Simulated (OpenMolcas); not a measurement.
# C4H8 (trans-2-butene): HF/ANO-S-MB

We compute a single-point energy of C4H8 (trans-2-butene). 

The calculation is run with OpenMolcas 26.06.

### 1 Starting point

C4H8 has 12 atoms, charge 0, and is taken as a singlet. As SMILES, `C/C=C/C`. Geometry: relaxed at GFN2-xTB.

Bond lengths: C1–C2 1.499 Å, C2–C3 1.323 Å, C3–C4 1.499 Å, C1–H5 1.087 Å, C1–H6 1.090 Å, C1–H7 1.090 Å, C2–H8 1.083 Å, C3–H9 1.082 Å, C4–H10 1.090 Å, C4–H11 1.086 Å, C4–H12 1.090 Å. Some angles: C1–C2–C3 124.2°, C2–C3–C4 124.1°, C1–C2–H8 116.4°, C3–C2–H8 119.4°, C2–C1–H5 110.9°, C2–C1–H6 110.7°, C2–C1–H7 110.7°, C2–C3–H9 119.5°, C4–C3–H9 116.5°, C3–C4–H10 110.7°.

### 2 The energy at HF/ANO-S-MB

Input file step1.input:

```
* C4H8 Hartree-Fock
>>> EXPORT MOLCAS_PRINT=2
&gateway
coord
12
angstrom
C       -1.369940       1.360840       0.262160
C       -0.656260       0.074470      -0.024510
C        0.657810      -0.073440       0.025720
C        1.369430      -1.361000      -0.262180
H       -2.445110       1.238940       0.163390
H       -1.153520       1.704200       1.273480
H       -1.047290       2.141630      -0.426230
H       -1.276730      -0.773220      -0.285930
H        1.279380       0.773070       0.287650
H        1.172450      -1.689210      -1.282490
H        2.442970      -1.247690      -0.139420
H        1.026810      -2.148600       0.408350
basis=ANO-S-MB
group=NoSym
&seward
&scf
prorbitals=1 1
```

Run with:

```sh
$ export MOLCAS_MEM=1860
$ pymolcas step1.input > step1.log
```

Output:

```text
--- Start Module: gateway ---
[...]
--- Stop Module: gateway /rc=_RC_ALL_IS_WELL_ ---
--- Start Module: seward ---
[...]
      Basis functions           28
--- Stop Module: seward /rc=_RC_ALL_IS_WELL_ ---
[...]
--- Start Module: scf ---
[...]
       Convergence after   8 Iterations
[...]
::    Total SCF energy                               -155.7282474169
[...]
      Total spin, S                                     0.0000000000
[...]
      Total electronic charge=   32.000000
      Total            charge=   -0.000000
[...]
      Dipole Moment (debye):
      Origin of the operator (angstrom)=    0.0002    0.0002    0.0002
                   X= -1.1509E-03               Y=  3.7352E-04               Z= -3.2821E-03           Total=  3.4980E-03
      Quadrupole Moment (debye*angstrom):
[...]
--- Stop Module: scf /rc=_RC_ALL_IS_WELL_ ---
[...]
```

Run time: 2.1 s. Hardware: 1 thread of Arm Neoverse V1, shared host; peak memory 0.37 GiB.

### 3 What came out

At HF/ANO-S-MB:

| quantity | value |
| --- | --- |
| total energy | -155.72825 Eh |
| dipole moment | 0.00 D |
| HOMO energy | -12.03 eV |
| LUMO energy | 3.28 eV |
| HOMO–LUMO gap | 15.31 eV |

In words: Mulliken charges run from -0.69 on C1 to +0.23 on H10.
